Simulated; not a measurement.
Consider the substitution at a C–C bond: `CCC(C)(C)C(C)C` + `C=CS` → `C=CSCC` + `CC(C)C(C)C`.

Computed with an electronic-structure code on PBE0-D4/def2-TZVP structures; ΔE is electronic, products minus reactants. CCSD(T)/CBS is the MP2 limit (def2-TZVPP, def2-QZVPP) plus CCSD(T) − MP2 in def2-TZVPP, frozen cores. This one scheme is used for every species. Functionals use def2-TZVPP. B3LYP here is the variant with VWN-RPA as its local correlation; programs differ in this. One conformer a species, not always the lowest.

(1) Is it downhill or uphill in electronic energy at CCSD(T)/CBS, and by how much? (Best estimate.)

(2) What do these levels give: PBE-D4, B3LYP-D4, PBE, B3LYP, HF/def2-TZVPP, HF/CBS(def2)? (An estimate is asked.)

Largest T1 diagnostic among the species: 0.012.

## Answers

(1) Computed: Downhill: ΔE = -4.6 kJ/mol.

(2) Computed: PBE-D4 -15.4, B3LYP-D4 -13.5, PBE -21.7, B3LYP -22.7, HF/def2-TZVPP -20.1, HF/CBS(def2) -20.3 kJ/mol.

The D4 term adds +9.2 kJ/mol with B3LYP and +5.7 kJ/mol with PBE0; it sums over pairs of atoms, weighted by their polarisabilities, and B3LYP, whose exchange is more repulsive, gets the larger term. In def2-TZVPP, CCSD(T) changes the Hartree–Fock value by +18.8 kJ/mol (the triples alone add +1.0 kJ/mol) and MP2 changes it by +18.1 kJ/mol. From PBE to PBE0 (25 % exact exchange), in def2-TZVPP and without D4, ΔE moves by +4.0 kJ/mol.

Wall times of runs on species here (7 to 26 atoms): PBE0-D4/def2-TZVPP single point (4 runs), 0.75 to 6.5 s each on 2 to 6 threads, plus one NVIDIA H100 GPU for 3 of the runs; CCSD(T)/def2-QZVPP single point, 5.6 min on 4 threads. They ran on AMD EPYC 7R13 or Intel Xeon Platinum 8488C (where recorded). Some hosts and some GPUs were shared, and the program was a development build.
